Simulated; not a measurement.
A run for the program: R-revPBE/def2-TZVPPD on Si2H6 (SMILES [SiH3][SiH3]) with ghost functions. Files ending in .json are basis or fitting sets from the Basis Set Exchange.

Input:
```yaml
crystal:
  periodic: [false, false, false]
  atoms:
    - {symbol: Si, position_ang: [-0.84950661, -1.02473191, 3.76169367]}
    - {symbol: Si, position_ang: [0.31241015, 0.88732455, 4.47503948]}
    - {symbol: H, position_ang: [-1.91607668, -0.67536919, 2.79001050]}
    - {symbol: H, position_ang: [-1.50050644, -1.71894224, 4.90288408]}
    - {symbol: H, position_ang: [0.06365697, -1.99955479, 3.11388607]}
    - {symbol: H, position_ang: [-0.23680540, 2.10520185, 3.83691147]}
    - {symbol: H, position_ang: [1.75617005, 0.77018337, 4.16869814]}
    - {symbol: H, position_ang: [0.17002775, 1.04065008, 5.94682186]}
basis:
  gaussian:
    orbitals: def2-TZVPPD.json
    ghost_atoms:
      - {symbol: O, position_ang: [0.55588435, 0.48663644, 1.37382756]}
      - {symbol: H, position_ang: [1.00482369, -0.30707393, 1.06305605]}
      - {symbol: H, position_ang: [-0.25499551, 0.54365557, 0.85674840]}
hamiltonian:
  xc: {name: revPBE}
scf: {lower_state_search: off}
```

Output:

```
Functional definition: revPBE
[...]
these checks for a lower state are left out or cut short: stability, starts, cluster_reference, orbital_swaps, neighbouring_geometries, increment
integrals: 0.22 GiB planned
1250 factors; their error is unknown
mean field: 1.41 GiB planned
mean field evaluation 1: about -15848.5356 eV, gradient 1.7e1 eV
mean field evaluation 2: about -15849.5058 eV, gradient 8.9e0 eV
mean field evaluation 4: about -15849.8078 eV, gradient 4.5e-1 eV
mean field evaluation 8: about -15849.7771 eV, gradient 3.7e-1 eV
mean field evaluation 16: about -15849.7773 eV, gradient 3.6e-6 eV
mean field -15849.77728186 eV, -582.4685717434 hartree, gradient 3.6e-6 eV, S^2 0.000000; 0 other end points of the search recorded, 0 dependent functions left out
reference -15849.77734496 eV, -582.4685740622 hartree; 17, 17 occupied and 255, 255 virtual orbitals, 1250 factors
Total energy: -15849.77734496 eV, -582.4685740622 hartree
Checks for a lower state left out: stability, starts, cluster_reference, orbital_swaps, neighbouring_geometries, increment
```

The run converged.

Cost: roughly 6 core-seconds.
